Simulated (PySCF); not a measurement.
# Telling isomers of C5H7N apart by NMR

A single conformation, no solvent, averaged over atoms made equivalent by symmetry, fast rotation or ring inversion, no relativistic terms. Structure optimised with PBE0-D3(BJ)/def2-SVP; J couplings at B3LYP/pcJ-1 (spin–dipole term left out of most H,H and C,H couplings); NMR shieldings at PBE0/pcSseg-1/GIAO; PySCF.

References, each an isolated molecule treated in the same way: TMS for 1H, 13C. Multiplet labels drop J under 1 Hz and among equivalent protons, and merge close values. Unscaled 3J(H,H) run several per cent high. Shifts are as computed. Against solution values, carbons near 30 ppm lie about +2 ppm off and those near 130 ppm about +5 ppm (rms about the fit 1.9 ppm; single classes can miss by 10 ppm). Of 1328 compounds with measured shifts, 309 miss one by over three times the rms of a fit or turn the order of signals round; such compounds aren't used in these exercises. Signals without a measured value on file couldn't be tested in this way; 1H shifts scatter by 0.2 ppm about their fit, and single ones miss by 0.5 ppm. OH and NH positions are gas-phase values without hydrogen bonding to other molecules.

Tabulate the signals of `[H]/N=C\[C@]12C[C@H]1C2`, `[H]/N=C/[C@]12C[C@H]1C2` and their relative energies.

## Answers


```json
{"SMILES": "[H]/N=C\\[C@]12C[C@H]1C2", "carbon types": "1×C 2×CH 2×CH2", "δC": "175.8, 32.9, 16.9, 14.0", "δH": "10.07 (br s, 1H), 7.84 (s, 1H), 1.72 (m, 2H), 1.68 (m, 1H), 0.92 (t, 2H)", "E rel. (kcal/mol)": "0.2"}
{"SMILES": "[H]/N=C/[C@]12C[C@H]1C2", "carbon types": "1×C 2×CH 2×CH2", "δC": "176.1, 34.5, 16.7, 16.0", "δH": "9.66 (br s, 1H), 8.31 (s, 1H), 2.03 (dd, 2H), 1.61 (tt, 1H), 1.02 (t, 2H)", "E rel. (kcal/mol)": "0.0"}
```

Energies are electronic energies at PBE0/pcSseg-1 on these geometries, without zero-point or thermal terms, each for the one conformer computed, which needn't be the lowest.

Wall-clock times with 13 atoms in the input: PBE0/pcSseg-1 NMR shielding (2 runs), 9.5 to 13 s each; B3LYP/pcJ-1 indirect spin-spin coupling (2 runs), 26 to 27 s each. They ran on one thread (processor not recorded). Each time covers all that its run computed.
